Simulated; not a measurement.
# CH4BN: composite energy at a relaxed geometry, by script

Aim: a composite energy at a relaxed geometry, for CH4BN, run from a script.

Computed with the Python package of the program. The levels of theory stand in the script.

## 1. The system

Bond lengths: B1–C2 1.506 Å, C2–N3 1.265 Å, B1–H4 1.142 Å, B1–H5 1.236 Å, C2–H6 1.101 Å, N3–H7 1.088 Å. Angles: B1–C2–N3 117.4°, B1–C2–H6 120.6°, N3–C2–H6 122.0°, C2–B1–H4 122.9°, C2–B1–H5 120.2°, H4–B1–H5 116.8°, C2–N3–H7 119.1°.

The script reads ch4bn.xyz:

```xyz
7

B    -0.86000    0.30470   -0.60150
C     0.32140    0.09440    0.30910
N     0.84890   -1.05560    0.32220
H    -1.26120   -0.50840   -1.29500
H    -1.41750    1.40710   -0.65330
H     0.70690    0.92010    0.92650
H     1.72280   -1.23020    0.94620
```

## 2. The code

The input, run_composite.py:

```python
# -*- coding: utf-8 -*-
'''A composite energy for CH4BN: DFT geometry, MP2 basis limit, coupled-cluster correction.'''

import itertools

import dft as az
from ase.data import atomic_numbers, covalent_radii
import numpy as np

ch4bn = az.Crystal.molecule_from_extxyz('ch4bn.xyz')

setup = ch4bn.calculation().basis(gaussian='def2-SVP').functional('b3lyp', dispersion='d4')
symbols = [site.symbol for site in ch4bn.cartesian_sites]
start = np.array([site.position_ang for site in ch4bn.cartesian_sites], dtype=float)
rep = setup.relax(force_tolerance=0.01).run().report
end = np.array(rep['positions_ang'])
# pairs closer than 1.2 times the sum of covalent radii, before or after
radius = [covalent_radii[atomic_numbers[s]] for s in symbols]
span = lambda where, i, j: np.linalg.norm(where[i] - where[j])
bonded = [(i, j) for i, j in itertools.combinations(range(len(symbols)), 2) if min(span(start, i, j), span(end, i, j)) < 1.2 * (radius[i] + radius[j])]
print('pair        before    after (A)')
for i, j in bonded:
    print(f'{symbols[i]}{i}-{symbols[j]}{j}'.ljust(10), f'{span(start, i, j):8.4f} {span(end, i, j):8.4f}')
for first, second in list(itertools.combinations(bonded, 2)):
    shared = set(first) & set(second)
    if shared and symbols[(j := shared.pop())] != 'H':
        i, k = sorted((set(first) | set(second)) - {j})
        u, v = end[i] - end[j], end[k] - end[j]
        angle = np.degrees(np.arccos(np.clip(u @ v / np.linalg.norm(u) / np.linalg.norm(v), -1, 1)))
        print(f'final angle {symbols[i]}{i}-{symbols[j]}{j}-{symbols[k]}{k}: {angle:.2f} deg')

minimum = az.Crystal.molecule()
for symbol, place in zip(symbols, end):
    minimum = minimum.atom(symbol, place.tolist())
at_minimum = minimum.calculation()
# MP2 extrapolated to the basis limit, plus the small-basis difference CCSD(T) - MP2
level = lambda method, basis: at_minimum.basis(gaussian=basis).correlation(method).run().report
small, large, cluster = level('mp2', 'cc-pVDZ'), level('mp2', 'cc-pVTZ'), level('ccsd_t', 'cc-pVDZ')
corr = lambda each: (each['free_energy_ev'] - each['reference_energy_ev']) / 27.211386246
mp2_limit = (27 * corr(large) - 8 * corr(small)) / 19
pieces = {'HF / cc-pVTZ': large['reference_energy_ev'] / 27.211386246, 'MP2 correlation, DZ-TZ limit': mp2_limit, 'CCSD(T) - MP2 / cc-pVDZ': corr(cluster) - corr(small)}
for name, value in pieces.items():
    print(f'{name:32s} {value:14.6f} Ha')
print(f'{"sum":32s} {sum(pieces.values()):14.6f} Ha')
print('T1 diagnostic', round(cluster['correlation']['coupled_cluster']['t1_diagnostic'], 4))
```

## 3. The calls as engine input

The package turns the script's settings into the engine's input (first run):

```yaml
crystal:
  periodic: [false, false, false]
  atoms:
    - { symbol: B, position_ang: [-0.86, 0.3047, -0.6015] }
    - { symbol: C, position_ang: [0.3214, 0.0944, 0.3091] }
    - { symbol: "N", position_ang: [0.8489, -1.0556, 0.3222] }
    - { symbol: H, position_ang: [-1.2612, -0.5084, -1.295] }
    - { symbol: H, position_ang: [-1.4175, 1.4071, -0.6533] }
    - { symbol: H, position_ang: [0.7069, 0.9201, 0.9265] }
    - { symbol: H, position_ang: [1.7228, -1.2302, 0.9462] }
basis:
  gaussian:
    orbitals: def2-SVP
hamiltonian:
  xc: b3lyp
  dispersion: d4
relax:
  f_tol: 0.01
```

## 4. Running it

Launch:

```sh
python run_composite.py
```

The program printed:

```text
pair        before    after (A)
B0-C1        1.5064   1.5707
B0-H3        1.1415   1.2030
B0-H4        1.2364   1.2071
C1-N2        1.2653   1.2857
C1-H5        1.1007   1.1100
N2-H6        1.0879   1.0317
final angle C1-B0-H3: 118.81 deg
final angle C1-B0-H4: 120.65 deg
final angle B0-C1-N2: 118.82 deg
final angle B0-C1-H5: 120.07 deg
final angle H3-B0-H4: 120.54 deg
final angle N2-C1-H5: 121.11 deg
final angle C1-N2-H6: 110.76 deg
HF / cc-pVTZ                        -119.319687 Ha
MP2 correlation, DZ-TZ limit          -0.498605 Ha
CCSD(T) - MP2 / cc-pVDZ               -0.049899 Ha
sum                                 -119.868191 Ha
T1 diagnostic 0.011
```

It took 16 s on 1 thread of Arm Neoverse V1, shared host; peak memory 0.28 GiB.

## 5. The relaxation of run 0, step by step

Relaxation path:

```csv
step,energy from step 1 (eV),largest force component (eV/Å)
1,0.0000,2.2733
2,-0.2094,0.7743
3,-0.2009,0.6155
4,-0.2507,0.0962
5,-0.2509,0.1610
6,-0.2521,0.0202
7,-0.2521,0.0094
```

Step 1 is the start. Step 3 was tried and not accepted.

Before: Bond lengths: B1–C2 1.506 Å, C2–N3 1.265 Å, B1–H4 1.142 Å, B1–H5 1.236 Å, C2–H6 1.101 Å, N3–H7 1.088 Å. Angles: B1–C2–N3 117.4°, B1–C2–H6 120.6°, N3–C2–H6 122.0°, C2–B1–H4 122.9°, C2–B1–H5 120.2°, H4–B1–H5 116.8°, C2–N3–H7 119.1°.

After: Bond lengths: B1–C2 1.571 Å, C2–N3 1.286 Å, B1–H4 1.203 Å, B1–H5 1.207 Å, C2–H6 1.110 Å, N3–H7 1.032 Å. Angles: B1–C2–N3 118.8°, B1–C2–H6 120.1°, N3–C2–H6 121.1°, C2–B1–H4 118.8°, C2–B1–H5 120.7°, H4–B1–H5 120.5°, C2–N3–H7 110.8°.

Run 0 is this relaxation; the runs after it count from 1.

## 6. Run by run

The 3 runs, in the order started:

```
run    basis  method  energy (eV)  iterations in all  CPU time (s)
  1  cc-pVDZ     mp2   -3256.2046                 15          0.36
  2  cc-pVTZ     mp2   -3259.4342                 15           1.7
  3  cc-pVDZ  ccsd_t   -3257.5624                 21           1.2
```

## 7. Results

```
        quantity           value
   T1 diagnostic           0.011
composite energy  -119.868191 Ha
   runs compared               3
```

**Reading.** All 3 runs converged, in 15 to 21 cycles. A T1 diagnostic under about 0.02 supports a single-reference treatment, as here. Run 0: The relaxation took 5 moves; the largest shift is 0.102 Å, of atom 7 (H). The sum leaves out core correlation, relativity, the Hartree-Fock basis error and zero-point energy; a DZ-TZ extrapolation is rough. b3lyp holds the VWN-RPA fit, as in Gaussian; the form of ORCA and Turbomole is b3lyp5. Inner cores stay frozen, so this is valence correlation. An extrapolation from small basis sets is rough.
